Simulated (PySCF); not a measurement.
**C4H8S (tetrahydrothiophene): levels of theory compared**

Wanted: a comparison of 6 runs (B2PLYP/6-31G*, BHLYP/6-31G*, CAM-B3LYP/6-31G*, M06-2X/6-31G*, PBE0/6-31G*, r2SCAN/6-31G*) of C4H8S (tetrahydrothiophene). 

The results are computed with PySCF 2.14.0.

1 further run of the same task is left out (set aside as unsound or not needed).

## (1) The system as given

The species is C4H8S (13 atoms), meant as a singlet with charge 0. As SMILES, `C1CCSC1`. The C3–H10 distance was set to 2.399 Å, away from the relaxed value. At this shape a bond of the SMILES string is far longer than usual.

Bond lengths: C1–C2 1.525 Å, C2–C3 1.519 Å, C3–S4 1.832 Å, C1–C5 1.519 Å, S4–C5 1.832 Å, C1–H6 1.091 Å, C1–H7 1.092 Å, C2–H8 1.092 Å, C2–H9 1.091 Å, C3–H11 1.088 Å, C5–H12 1.088 Å, C5–H13 1.090 Å. Some angles: C1–C2–C3 105.9°, C2–C1–C5 105.9°, C2–C3–S4 106.2°, C3–S4–C5 93.5°, C1–C5–S4 106.1°, C1–C2–H8 109.6°, C1–C2–H9 111.9°, C3–C2–H8 109.9°, C3–C2–H9 110.9°, C2–C1–H6 111.9°.

## (2) A single-point energy at B2PLYP/6-31G(d) (spherical functions) (run 1)

File job.py:

```python
from pyscf import gto, dft, mp

system = gto.Mole()
system.atom = '''
C       -1.549848       0.274621       0.359793
C       -1.068228      -1.130269       0.704213
C       -0.108548      -1.525889      -0.405457
S       -0.826128      -0.871159      -1.958637
C       -2.017058       0.212671      -1.084437
H       -2.357828       0.600271       1.015813
H       -0.720438       0.978741       0.451463
H       -1.918708      -1.815129       0.721013
H       -0.573848      -1.164749       1.675693
H        2.047340      -0.514650      -0.116000
H        0.008582      -2.602369      -0.510127
H       -2.022858       1.182031      -1.578047
H       -3.003808      -0.243209      -1.169927
'''
system.max_memory = 1860
system.basis = '6-31g*'
system.verbose = 3
system.spin = 0
system.build()

ks = dft.RKS(system, xc='0.53*HF + 0.47*B88, 0.73*LYP')
ks.grids.level = 5
ks.conv_tol = 1e-10
ks.kernel()
if not ks.converged:
    ks = ks.newton().run(ks.mo_coeff, ks.mo_occ)

pt = mp.MP2(ks, frozen=9).run()
e_tot = ks.e_tot + 0.27 * pt.e_corr
print('PT2 part  %.8f' % (0.27 * pt.e_corr))
print('E = %.10f Eh' % e_tot)
```

Command:

```sh
$ OMP_NUM_THREADS=1 python job.py
```

Output:

```text
converged SCF energy = -554.67400997586
E(RMP2) = -555.517681644599  E_corr = -0.843671668738328
E(SCS-RMP2) = -555.512904661402  E_corr = -0.838894685541714
PT2 part  -0.22779135
E = -554.9018013264 Eh
```

Wall time 38 s (1 thread of Intel Xeon at 2.70GHz, shared host); peak memory 0.47 GiB.

## (3) The energy at BHLYP/6-31G(d) (spherical functions) (run 2)

File mol.xyz:

```xyz
13

C     -1.549848     0.274621     0.359793
C     -1.068228    -1.130269     0.704213
C     -0.108548    -1.525889    -0.405457
S     -0.826128    -0.871159    -1.958637
C     -2.017058     0.212671    -1.084437
H     -2.357828     0.600271     1.015813
H     -0.720438     0.978741     0.451463
H     -1.918708    -1.815129     0.721013
H     -0.573848    -1.164749     1.675693
H      2.047340    -0.514650    -0.116000
H      0.008582    -2.602369    -0.510127
H     -2.022858     1.182031    -1.578047
H     -3.003808    -0.243209    -1.169927
```

File input.py:

```python
from pyscf import gto, dft

molecule = gto.M(
    atom='mol.xyz',
    max_memory=1860,
    basis='6-31g*',
    verbose=4,
)

ks = dft.RKS(molecule, xc='bhandhlyp')
ks.conv_tol = 1e-10
ks.grids.level = 5
ks.kernel()
if not ks.converged:
    ks = ks.newton().run(ks.mo_coeff, ks.mo_occ)

etot = ks.e_tot
print('E(%s) = %.9f' % ('BHLYP', etot))
```

Command:

```sh
$ OMP_NUM_THREADS=1 python input.py
```

Output:

```text
PySCF version 2.14.0

[... 83 lines left out ...]
converged SCF energy = -555.12852020876
E(BHLYP) = -555.128520209
```

It took 43 s on 1 thread of Intel Xeon at 2.70GHz, shared host; peak memory 0.46 GiB.

Runs 3 to 5 aren't shown in full; the table further down has their settings and results.

## (4) The energy at r2SCAN/6-31G(d) (spherical functions) (run 6)

File job.py:

```python
from pyscf import gto, dft

mol = gto.M(
    atom='''
C       -1.549848       0.274621       0.359793
C       -1.068228      -1.130269       0.704213
C       -0.108548      -1.525889      -0.405457
S       -0.826128      -0.871159      -1.958637
C       -2.017058       0.212671      -1.084437
H       -2.357828       0.600271       1.015813
H       -0.720438       0.978741       0.451463
H       -1.918708      -1.815129       0.721013
H       -0.573848      -1.164749       1.675693
H        2.047340      -0.514650      -0.116000
H        0.008582      -2.602369      -0.510127
H       -2.022858       1.182031      -1.578047
H       -3.003808      -0.243209      -1.169927
''',
    max_memory=1860,
    verbose=3,
    basis='6-31g*',
)

mf = dft.RKS(mol)
mf.xc = 'r2scan'
mf.conv_tol = 1e-10
mf.grids.level = 5
mf.kernel()
if not mf.converged:
    mf = mf.newton().run(mf.mo_coeff, mf.mo_occ)

e_final = mf.e_tot
print('E(%s) = %.9f' % ('R2SCAN', e_final))
```

Command:

```sh
$ OMP_NUM_THREADS=1 python job.py
```

Output:

```text
converged SCF energy = -555.127536843994
E(R2SCAN) = -555.127536844
```

It took 61 s on 1 thread of Intel Xeon at 2.70GHz, shared host; peak memory 0.51 GiB.

## (5) The series

```csv
run,level,frozen core orbitals,energy (Eh),dipole moment (D),HOMO energy (eV),LUMO energy (eV),wall time
1,B2PLYP/6-31G* (spherical functions),9,-554.901801,3.54,-6.44,-1.09,38 s
2,BHLYP/6-31G* (spherical functions),–,-555.128520,3.48,-6.53,-1.39,43 s
3,CAM-B3LYP/6-31G* (spherical functions),–,-555.150169,3.38,-6.86,-1.22,69 s
4,M06-2X/6-31G* (spherical functions),–,-555.136364,3.23,-6.60,-1.50,53 s
5,PBE0/6-31G* (spherical functions),–,-554.918767,3.38,-5.71,-2.26,39 s
6,r2SCAN/6-31G* (spherical functions),–,-555.127537,3.51,-4.97,-2.96,61 s
```

## (6) What came out

| quantity | value |
| --- | --- |
| run 6: total energy | -555.12754 Eh |
| run 6: dipole moment | 3.51 D |
| run 6: HOMO energy | -4.97 eV |
| run 6: LUMO energy | -2.96 eV |
| run 6: HOMO–LUMO gap | 2.01 eV |

What this shows: The dipole moment (its size) runs from 3.23 D (M06-2X/6-31G*) to 3.54 D (B2PLYP/6-31G*). A double hybrid's value is that of its SCF part. The HOMO–LUMO gap runs from 2.01 eV (r2SCAN/6-31G*) to 5.64 eV (CAM-B3LYP/6-31G*). Totals of different functionals can't be ranked against each other. In runs 1, 2, 3, 4, 5, 6 a closed-shell determinant meets a far-stretched bond, which it describes badly. All runs together took 5 min, the longest 69 s.
